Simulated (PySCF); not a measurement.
Two species compared at the same levels of theory.

First species: C5H6O.
SMILES: `Cc1occc1`

Second species: C5H6O.
SMILES: `CC1=CCC1=O`

Levels: PBE0/def2-SVPD for dipole moment, HOMO energy, LUMO energy, HOMO–LUMO gap, static isotropic polarisability and electronic spatial extent ⟨r²⟩ about the centre of nuclear charge; TDDFT PBE0/def2-SVPD for lowest singlet excitation; TDA PBE0/def2-SVPD for lowest triplet excitation (Tamm–Dancoff); GFN2-xTB for rotational constant A and rotational constant C. Geometries: GFN2-xTB. Each species is one conformer at its optimised geometry, gas phase, non-relativistic unless stated; the electronic structure was computed with PySCF and density fitting.

Values for the first species:

| Quantity | Value |
| --- | --- |
| Dipole moment | 0.65 D |
| HOMO energy | -6.32 eV |
| LUMO energy | 0.39 eV |
| HOMO–LUMO gap | 6.71 eV |
| Lowest singlet excitation | 6.06 eV |
| Lowest triplet excitation (Tamm–Dancoff) | 3.95 eV |
| Static isotropic polarisability | 59.5 au |
| Electronic spatial extent ⟨r²⟩ about the centre of nuclear charge | 499 bohr² |
| Rotational constant A | 8.893 GHz |
| Rotational constant C | 2.597 GHz |

Estimate the same properties for the second species, and the change in each.

```tsv
property	first	second	second less first
dipole moment	0.65 D	3.50 D	+2.85 D
HOMO energy	-6.32 eV	-7.27 eV	-0.95 eV
LUMO energy	0.39 eV	-1.41 eV	-1.80 eV
HOMO–LUMO gap	6.71 eV	5.86 eV	-0.85 eV
lowest singlet excitation	6.06 eV	3.90 eV	-2.16 eV
lowest triplet excitation (Tamm–Dancoff)	3.95 eV	3.42 eV	-0.53 eV
static isotropic polarisability	59.5 au	59.9 au	+0.4 au
electronic spatial extent ⟨r²⟩ about the centre of nuclear charge	499 bohr²	540 bohr²	+41 bohr²
rotational constant A	8.893 GHz	5.470 GHz	-3.423 GHz
rotational constant C	2.597 GHz	2.345 GHz	-0.252 GHz
```

On the first: No computed singlet falls in the visible range (750 to 380 nm, 1.65 to 3.26 eV); S1 lies 2.80 eV above its blue end. The polarisability is 8.82 Å³ as a volume (1 au = 0.148185 Å³), or 1.35 au for each of the 44 electrons.

On the second: The principal polarisabilities are 42.5, 66.0 and 71.3 au; their mean is the isotropic value.

Time and hardware: of two timed runs behind this (TDDFT PBE0/def2-SVPD; inputs of 12 atoms), the shorter took 17 s of wall time and the longer 19 s, on one thread of Arm Neoverse V1 (where recorded). Some hosts were shared, so the times are rough.
